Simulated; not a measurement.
## Nudged elastic band run: C3H6S

Input:

```yaml
crystal:
  periodic: [false, false, false]
  atoms:
    - { symbol: C, position_ang: [-0.553515, 1.047972, 0.050459] }
    - { symbol: C, position_ang: [-0.203298, -0.406039, 0.413723] }
    - { symbol: C, position_ang: [0.95111, -0.900643, -0.384832] }
    - { symbol: S, position_ang: [0.937047, -2.188499, -1.439605] }
    - { symbol: H, position_ang: [-0.867202, 1.119411, -0.995374] }
    - { symbol: H, position_ang: [-1.37274, 1.408298, 0.679863] }
    - { symbol: H, position_ang: [0.304298, 1.713777, 0.195869] }
    - { symbol: H, position_ang: [-1.066716, -1.061992, 0.268912] }
    - { symbol: H, position_ang: [0.074406, -0.44685, 1.479236] }
    - { symbol: H, position_ang: [1.879609, -0.336635, -0.265349] }
basis:
  gaussian: { orbitals: "6-31G" }
hamiltonian:
  xc: pbe0
  dispersion: d4
neb:
  order_check: false
  images: 9
  f_tol: 0.5
  max_iterations: 60
  final_atoms:
    - { symbol: C, position_ang: [-0.58449294, 1.29026768, 0.08366261] }
    - { symbol: C, position_ang: [0.28448534, 0.23044369, 0.67923354] }
    - { symbol: C, position_ang: [0.62629712, -0.92979437, 0.11238498] }
    - { symbol: S, position_ang: [0.13296665, -1.40277232, -1.58274624] }
    - { symbol: H, position_ang: [-1.14475217, 0.912735, -0.77729132] }
    - { symbol: H, position_ang: [-1.29921803, 1.67122747, 0.82253358] }
    - { symbol: H, position_ang: [0.01269987, 2.14767797, -0.25569419] }
    - { symbol: H, position_ang: [0.08961938, -2.75781273, -1.35766635] }
    - { symbol: H, position_ang: [0.68996653, 0.42923198, 1.67112514] }
    - { symbol: H, position_ang: [1.27542727, -1.64240437, 0.60736024] }
  initial_path:
    images:
      - { positions_ang: [[-0.553515, 1.047972, 0.050459], [-0.203298, -0.406039, 0.413723], [0.95111, -0.900643, -0.384832], [0.937047, -2.188499, -1.439605], [-0.867202, 1.119411, -0.995374], [-1.37274, 1.408298, 0.679863], [0.304298, 1.713777, 0.195869], [-1.066716, -1.061992, 0.268912], [0.074406, -0.44685, 1.479236], [1.879609, -0.336635, -0.265349]] }
      - { positions_ang: [[-0.54803745, 1.05464081, 0.06234491], [-0.21509249, -0.38297777, 0.4406316], [0.92161339, -0.89424773, -0.37215625], [0.88060726, -2.18792643, -1.41404978], [-0.88128736, 1.12165056, -0.98659479], [-1.36652406, 1.44379721, 0.69124417], [0.31238086, 1.72386091, 0.18568044], [-0.97085222, -1.17910065, 0.14489545], [0.08181473, -0.40768945, 1.50800894], [1.86837634, -0.34320745, -0.2571027]] }
      - { positions_ang: [[-0.54255989, 1.06130962, 0.07423082], [-0.22688698, -0.35991655, 0.4675402], [0.89211678, -0.88785246, -0.3594805], [0.82416752, -2.18735385, -1.38849455], [-0.89537271, 1.12389012, -0.97781557], [-1.36030813, 1.47929642, 0.70262534], [0.32046372, 1.73394482, 0.17549188], [-0.87498844, -1.2962093, 0.02087891], [0.08922345, -0.36852891, 1.53678187], [1.85714368, -0.3497799, -0.24885639]] }
      - { positions_ang: [[-0.53708234, 1.06797842, 0.08611673], [-0.23868148, -0.33685532, 0.4944488], [0.86262017, -0.88145719, -0.34680475], [0.76772778, -2.18678128, -1.36293933], [-0.90945807, 1.12612968, -0.96903636], [-1.35409219, 1.51479563, 0.71400651], [0.32854659, 1.74402873, 0.16530332], [-0.77912466, -1.41331795, -0.10313764], [0.09663218, -0.32936836, 1.56555481], [1.84591101, -0.35635235, -0.24061009]] }
      - { positions_ang: [[-0.53160478, 1.07464723, 0.09800264], [-0.25047597, -0.3137941, 0.5213574], [0.83312356, -0.87506193, -0.334129], [0.71128804, -2.18620871, -1.33738411], [-0.92354343, 1.12836924, -0.96025714], [-1.34787625, 1.55029484, 0.72538768], [0.33662945, 1.75411264, 0.15511477], [-0.68326088, -1.5304266, -0.22715419], [0.1040409, -0.29020782, 1.59432774], [1.83467835, -0.3629248, -0.23236379]] }
      - { positions_ang: [[-0.52612723, 1.08131604, 0.10988854], [-0.26227046, -0.29073287, 0.54826601], [0.80362695, -0.86866666, -0.32145326], [0.6548483, -2.18563614, -1.31182888], [-0.93762878, 1.1306088, -0.95147793], [-1.34166031, 1.58579405, 0.73676885], [0.34471231, 1.76419654, 0.14492621], [-0.5873971, -1.64753525, -0.35117073], [0.11144963, -0.25104727, 1.62310068], [1.82344569, -0.36949725, -0.22411748]] }
      - { positions_ang: [[-0.53780037, 1.12310637, 0.10464336], [-0.1529193, -0.18649756, 0.57445951], [0.76816099, -0.8808922, -0.23468561], [0.55047197, -2.02906337, -1.36601236], [-0.97905346, 1.08703404, -0.9166406], [-1.33317186, 1.60288073, 0.75392179], [0.27830982, 1.84089283, 0.06480213], [-0.4519938, -1.86959075, -0.55246986], [0.22715301, -0.11499142, 1.63270557], [1.713842, -0.62407867, -0.05782194]] }
      - { positions_ang: [[-0.54947351, 1.1648967, 0.09939817], [-0.04356814, -0.08226225, 0.60065302], [0.73269502, -0.89311774, -0.14791796], [0.44609564, -1.87249061, -1.42019583], [-1.02047814, 1.04345928, -0.88180328], [-1.3246834, 1.61996742, 0.77107474], [0.21190733, 1.91758911, -0.01532195], [-0.31659051, -2.09164624, -0.75376898], [0.34285639, 0.02106443, 1.64231046], [1.60423832, -0.87866009, 0.10847361]] }
      - { positions_ang: [[-0.56114666, 1.20668702, 0.09415298], [0.06578302, 0.02197307, 0.62684652], [0.69722905, -0.90534329, -0.06115031], [0.34171931, -1.71591785, -1.4743793], [-1.06190282, 0.99988452, -0.84696596], [-1.31619494, 1.6370541, 0.78822769], [0.14550485, 1.9942854, -0.09544603], [-0.18118721, -2.31370174, -0.9550681], [0.45855977, 0.15712028, 1.65191536], [1.49463463, -1.13324152, 0.27476915]] }
      - { positions_ang: [[-0.5728198, 1.24847735, 0.0889078], [0.17513418, 0.12620838, 0.65304003], [0.66176308, -0.91756883, 0.02561734], [0.23734298, -1.55934508, -1.52856277], [-1.10332749, 0.95630976, -0.81212864], [-1.30770649, 1.65414079, 0.80538063], [0.07910236, 2.07098168, -0.17557011], [-0.04578392, -2.53575724, -1.15636722], [0.57426315, 0.29317613, 1.66152025], [1.38503095, -1.38782294, 0.4410647]] }
      - { positions_ang: [[-0.58449294, 1.29026768, 0.08366261], [0.28448534, 0.23044369, 0.67923354], [0.62629712, -0.92979437, 0.11238498], [0.13296665, -1.40277232, -1.58274624], [-1.14475217, 0.912735, -0.77729132], [-1.29921803, 1.67122747, 0.82253358], [0.01269987, 2.14767797, -0.25569419], [0.08961938, -2.75781273, -1.35766635], [0.68996653, 0.42923198, 1.67112514], [1.27542727, -1.64240437, 0.60736024]] }
```

Run as:

```bash
$ dft run input.yaml --threads 1 --pin off --max-ram 2048MiB --backend cpu --events-out ev --progress --plain --runs-dir out
```

Output, in part (warnings, iteration lines, the closing report on the highest movable image, with atoms numbered from 0):

```
NEB end point (image 0): max|allowed force component| = 1.665e-2 eV/Å (the criterion of neb.relax_end_points is 1.000e-1)
NEB end point (image 10): max|allowed force component| = 1.904e-2 eV/Å (the criterion of neb.relax_end_points is 1.000e-1)
NEB iter   1: max|band force component| = 2.185e1 eV/Å  barrier→ = 7.6475 eV  barrier← = 7.3814 eV  Δτ_max = 0.1988 Å  (265 SCF iters)
NEB iter   2: max|band force component| = 6.189e0 eV/Å  barrier→ = 3.8148 eV  barrier← = 3.5487 eV  Δτ_max = 0.1975 Å  (279 SCF iters)
NEB iter   3: max|band force component| = 3.446e0 eV/Å  barrier→ = 3.6137 eV  barrier← = 3.3476 eV  Δτ_max = 0.2000 Å  (266 SCF iters)
NEB iter   4: max|band force component| = 3.022e0 eV/Å  barrier→ = 2.9616 eV  barrier← = 2.6955 eV  Δτ_max = 0.1980 Å  (265 SCF iters)
NEB iter   5: max|band force component| = 2.317e0 eV/Å  barrier→ = 2.9290 eV  barrier← = 2.6629 eV  Δτ_max = 0.1974 Å  (249 SCF iters)
NEB iter   6: max|band force component| = 2.290e0 eV/Å  barrier→ = 2.9078 eV  barrier← = 2.6417 eV  Δτ_max = 0.0997 Å  (251 SCF iters)
NEB iter   7: max|band force component| = 1.795e0 eV/Å  barrier→ = 2.7831 eV  barrier← = 2.5170 eV  Δτ_max = 0.1023 Å  (238 SCF iters)
NEB iter   8: max|band force component| = 1.159e0 eV/Å  barrier→ = 2.6646 eV  barrier← = 2.3986 eV  Δτ_max = 0.0778 Å  (232 SCF iters)
NEB iter   9: max|band force component| = 6.514e-1 eV/Å  barrier→ = 2.5727 eV  barrier← = 2.3066 eV  Δτ_max = 0.0827 Å  (228 SCF iters)
NEB iter  10: max|band force component| = 1.960e0 eV/Å  barrier→ = 2.4305 eV  barrier← = 2.1644 eV  CI = image 4  Δτ_max = 0.1012 Å  (228 SCF iters)
NEB iter  11: max|band force component| = 2.067e0 eV/Å  barrier→ = 2.6026 eV  barrier← = 2.3365 eV  CI = image 4  Δτ_max = 0.2000 Å  (224 SCF iters)
NEB iter  12: max|band force component| = 1.563e0 eV/Å  barrier→ = 2.8888 eV  barrier← = 2.6227 eV  CI = image 4  Δτ_max = 0.2000 Å  (232 SCF iters)
NEB iter  13: max|band force component| = 8.651e-1 eV/Å  barrier→ = 2.9147 eV  barrier← = 2.6487 eV  CI = image 4  Δτ_max = 0.1331 Å  (244 SCF iters)
NEB iter  14: max|band force component| = 7.142e-1 eV/Å  barrier→ = 2.8878 eV  barrier← = 2.6217 eV  CI = image 4  Δτ_max = 0.0525 Å  (238 SCF iters)
NEB iter  15: max|band force component| = 2.666e-1 eV/Å  barrier→ = 2.8682 eV  barrier← = 2.6022 eV  CI = image 4  Δτ_max = 0.0000 Å  (445 SCF iters)
Total energy: -14031.31447213 eV, -515.6412960842 hartree
Atom 0 at    -0.653651     1.022601     0.023051 Å, force     0.032877    -0.049244    -0.014993 eV/Å
Atom 1 at     0.178655    -0.148344     0.574047 Å, force     0.051280    -0.074359    -0.143293 eV/Å
Atom 2 at     1.055295    -0.926821    -0.198624 Å, force    -0.265502     0.149787    -0.069092 eV/Å
Atom 3 at     0.218248    -1.752629    -1.535245 Å, force     0.225142    -0.012134     0.020700 eV/Å
Atom 4 at    -0.812653     0.929016    -1.054526 Å, force    -0.004317     0.007261     0.017649 eV/Å
Atom 5 at    -1.628962     1.081980     0.515050 Å, force     0.006638     0.003169    -0.006195 eV/Å
Atom 6 at    -0.120168     1.961545     0.217427 Å, force     0.009894     0.004637     0.002103 eV/Å
Atom 7 at    -0.704730    -1.091353    -0.208646 Å, force    -0.013692     0.095914     0.227774 eV/Å
Atom 8 at     0.460637     0.016669     1.617312 Å, force    -0.023508    -0.062820    -0.020189 eV/Å
Atom 9 at     2.090329    -1.143865     0.053056 Å, force    -0.018811    -0.062210    -0.014464 eV/Å
Dipole moment:     0.085703     0.374340     0.439150 e Å
```

The run converged. The threshold of 0.5 eV/Å is loose, so the images may lie well off the minimum-energy path. Beside the main top the profile has a ripple of under 15 meV (maxima at images 4, 8), which may be a very shallow well or noise. Neighbouring images differ by up to 2.1 eV, so the band resolves the path poorly. Another band between the same ends (9 images) ends at a top of the same energy, where a vibrational analysis finds 1 clearly imaginary mode. The orbitals stay closed-shell, which can raise the energy where a bond breaks towards radicals; this wasn't checked here. Limits of this set-up: no polarisation functions.

Final band (atoms are numbered from 1 in the order of the input):

| image | path coordinate (Å) | energy (eV) | C2–H8 (Å) | S4–H8 (Å) |
| --- | --- | --- | --- | --- |
| 0 | 0.00 | 0.00 | 1.09 | 2.86 |
| 1 | 0.58 | 0.02 | 1.09 | 2.89 |
| 2 | 1.16 | 0.08 | 1.09 | 2.87 |
| 3 | 1.74 | 0.77 | 1.12 | 2.35 |
| 4 | 2.32 | 2.87 | 1.51 | 1.75 |
| 5 | 3.10 | 0.95 | 2.32 | 1.39 |
| 6 | 3.87 | 0.31 | 2.87 | 1.37 |
| 7 | 4.64 | 0.31 | 2.98 | 1.37 |
| 8 | 5.42 | 0.32 | 3.20 | 1.38 |
| 9 | 6.19 | 0.29 | 3.47 | 1.38 |
| 10 | 6.97 | 0.27 | 3.62 | 1.37 |

The run took 5.5 min on 1 thread of Arm Neoverse V1 (shared host), peak memory 0.12 GiB.
